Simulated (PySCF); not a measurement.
Structure elucidation problem

The spectra below were simulated for a compound C$_{4}$H$_{5}$N.

1H NMR (300 MHz, computed): δ 7.36 (br s, 1H), 6.66 (m, 2H), 6.38 (m, 2H).

13C{1H} NMR (computed): δ 119.6 (CH, 2C), 113.9 (CH, 2C).

PySCF calculation with geometry from PBE0-D3(BJ)/def2-SVP, GIAO PBE0/pcSseg-1 shieldings and couplings computed with B3LYP/pcJ-1 (spin–dipole term only in couplings to heteroatoms); non-relativistic, no solvent model, a single conformation, equivalent nuclei averaged.

References, each an isolated molecule treated in the same way: TMS for 1H (σref 31.27) and 13C (σref 184.41).

Choose the structure that fits.
A. C=CCC#N
B. N#CC1CC1
C. c1cc[nH]c1
D. C=CC1=NC1

Answers

C. 

The formula gives 3 degrees of unsaturation (1 ring in the answer). 2 carbon signals for 4 carbons: some carbons are equivalent by symmetry or fast rotation. Carbon types of the structure: 4 × CH, leaving 1 H on heteroatoms. δC 119.6: aromatic CH next to a ring nitrogen. δC 113.9: aromatic CH. δH 7.36: hydrogen on a pyrrole-type ring nitrogen; exchangeable, gas-phase position. δH 6.66: hydrogen on an aromatic CH next to a ring nitrogen; the ring current deshields protons in the ring plane. δH 6.38: hydrogen on an aromatic CH; ring-current deshielding.

The others: C=CCC#N would give 4 carbon signals, not 2; C=CC1=NC1 would give 4 carbon signals, not 2; N#CC1CC1 would give 3 carbon signals, not 2.

OH and NH positions are those of a molecule without intermolecular hydrogen bonds; in solution they move with solvent, concentration and temperature, and exchange usually removes their couplings. Splittings below 1 Hz are ignored in the labels, and close J values are merged. Couplings among chemically equivalent protons are left out too, so labels in AA′BB′ or AA′XX′ sets are apparent multiplicities. Unscaled 3J(H,H) at this level run about 10 % above measured values. Shifts are as computed. Against solution values, carbons near 30 ppm lie about +2 ppm off and those near 130 ppm about +5 ppm. Of 1211 compounds with measured shifts, 218 miss one by over three times the rms of a fit or turn the order of signals round; such compounds aren't used in these exercises. Couplings to exchangeable protons are dropped.

Wall times with 10 atoms in the input: PBE0/pcSseg-1 NMR shielding (4 runs), 5.2 to 9.2 s each; B3LYP/pcJ-1 indirect spin-spin coupling, 16 s. They ran on one thread of various AMD EPYC and Arm Neoverse processors (where recorded). This isn't a like-for-like benchmark. Some hosts were shared with other jobs.
